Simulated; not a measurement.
Input file for the program: R-wB97M-V/def2-TZVPPD on H2O (SMILES O) with ghost functions, monomers drawn apart or pushed together. Files ending in .json are basis or fitting sets from the Basis Set Exchange.

Input:
```yaml
crystal:
  periodic: [false, false, false]
  atoms:
    - {symbol: O, position_ang: [0.06629290, 0.37067383, -0.00444938]}
    - {symbol: H, position_ang: [0.92963070, 0.60299616, -0.36283647]}
    - {symbol: H, position_ang: [-0.20267787, -0.42895236, -0.46928015]}
basis:
  gaussian:
    orbitals: def2-TZVPPD.json
    ghost_atoms:
      - {symbol: S, position_ang: [-0.01508441, -0.00773546, 4.32593655]}
      - {symbol: H, position_ang: [-0.03921119, 0.16650773, 2.98877577]}
      - {symbol: H, position_ang: [-0.92605874, 0.95501725, 4.53755190]}
hamiltonian:
  xc: {name: wB97M-V}
scf: {lower_state_search: off}
```

The head of its log:

```
WARN dft: RAYON_NUM_THREADS=1 ignored (pool sized by the plan → 1); use --threads N
Functional definition: wB97M-V
these checks for a lower state are left out or cut short: stability, starts, cluster_reference, orbital_swaps, neighbouring_geometries, increment
integrals: 0.07 GiB planned
721 factors; their error is unknown
integrals: 0.10 GiB planned
211 factors; integrals over basis functions are off by at most 3.4e-5 eV
mean field: 0.55 GiB planned
mean field evaluation 1: about -2076.7716 eV, gradient 4.4e1 eV
mean field evaluation 2: about -2076.0175 eV, gradient 5.1e1 eV
```

Problem. Predict the final total energy.

Solution. -76.4363 hartree.
